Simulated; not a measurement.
The gradient vanishes at this geometry of [C2H5]+.

```xyz
7

C      0.6986    -0.1199     0.0400
C     -0.6003     0.1753    -0.3360
H      1.3681     0.6666     0.4050
H      1.0824    -1.1436    -0.0292
H     -0.3004    -0.1696     0.9048
H     -0.9813     1.2006    -0.2752
H     -1.2671    -0.6097    -0.7094
```
Charge +1, spin multiplicity 1.

Problem. Minimum or saddle, according to PBE/def2-TZVP, restricted?

Solution. Minimum. Modes (cm⁻¹): 656, 808, 1012, 1055, 1103, 1210 (the lowest ones).
